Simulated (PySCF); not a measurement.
# Excitation energies in several basis sets

Species: bicyclo[2.1.0]pentane, C5H8.
Numbering: `[CH2:1]1[CH2:2][C@H:3]2[CH2:4][C@@H:5]12` (hydrogens: H6, H7 on C1; H8, H9 on C2; H10 on C3; H11, H12 on C4; H13 on C5)

Geometry (PBE0-D3(BJ)/def2-SVP, Å), atoms numbered from 1 in this order:
```
atom  x, y, z in Å
C1    -0.9351   -0.5720   -0.5910
C2    -0.9916    0.6748    0.3340
C3     0.5196    0.8257    0.1968
C4     1.2049   -0.4245    0.6471
C5     0.5752   -0.3968   -0.7087
H6    -1.2768   -1.5301   -0.1649
H7    -1.4631   -0.4073   -1.5409
H8    -1.5507    1.5041   -0.1221
H9    -1.3686    0.5232    1.3592
H10    1.0577    1.7727    0.1021
H11    0.7678   -1.0362    1.4466
H12    2.2974   -0.3844    0.6595
H13    1.1634   -0.5491   -1.6177
```

TDDFT with PBE0 (PySCF), vertical singlets, core orbitals frozen in the response, spherical d and f functions. Geometry: PBE0-D3(BJ)/def2-SVP; no solvent, vibrations or thermal averaging.

| basis | functions | diffuse | S1 (eV) | S2 (eV) | S3 (eV) | S4 (eV) | S5 (eV) | LUMO (eV) | α (au) |
| --- | --- | --- | --- | --- | --- | --- | --- | --- | --- |
| 6-31G* | 86 | no | 8.53 | 9.27 | 9.38 | 9.40 | 9.63 | 2.91 | 47.4 |
| 6-31+G* | 106 | yes | 6.66 | 6.98 | 7.18 | 7.26 | 7.32 | 0.53 | 52.7 |
| def2-SVP | 110 | no | 7.96 | 8.65 | 8.75 | 8.98 | 9.12 | 2.01 | 49.1 |
| def2-SVPD | 164 | yes | 7.14 | 7.54 | 7.76 | 7.78 | 7.83 | 0.99 | 54.9 |
| aug-cc-pVDZ | 187 | yes | 6.37 | 6.79 | 6.80 | 6.91 | 7.00 | 0.07 | 56.6 |
| def2-TZVP | 203 | no | 7.54 | 8.01 | 8.13 | 8.20 | 8.38 | 1.54 | 54.6 |
| def2-TZVPD | 257 | yes | 6.73 | 7.14 | 7.27 | 7.36 | 7.36 | 0.55 | 56.3 |

Task: Compare the sets with the largest diffuse one.

Result: States are compared by their number. Against the largest diffuse basis here (def2-TZVPD, itself not a converged limit), sets without diffuse functions differ by up to 1.80 eV in S1 and 2.26 eV in S5; the smaller diffuse sets differ by up to 0.41 and 0.47 eV. State by state, the largest deviation of a set without diffuse functions is S1 1.80, S2 2.13, S3 2.11, S4 2.05, S5 2.26 eV. The same number needn't mean the same state in each row. Against def2-TZVPD the polarisability deviates by -16% in 6-31G*, -7% in 6-31+G*, -13% in def2-SVP, -3% in def2-SVPD, 0% in aug-cc-pVDZ, -3% in def2-TZVP. A single + in a Pople set puts diffuse functions on heavy atoms only.

Wall-clock times with 13 atoms in the input: TDDFT PBE0/6-31+G*, 9.5 s; TDDFT PBE0/6-31G*, 13 s; TDDFT PBE0/def2-SVP, 17 s; TDDFT PBE0/aug-cc-pVDZ, 20 s; TDDFT PBE0/def2-TZVPD, 32 s; TDDFT PBE0/def2-TZVP, 39 s; TDDFT PBE0/def2-SVPD, 79 s. They ran on one thread of Arm Neoverse N1 (where recorded). This isn't a like-for-like benchmark. Some hosts were shared, so the times are rough.
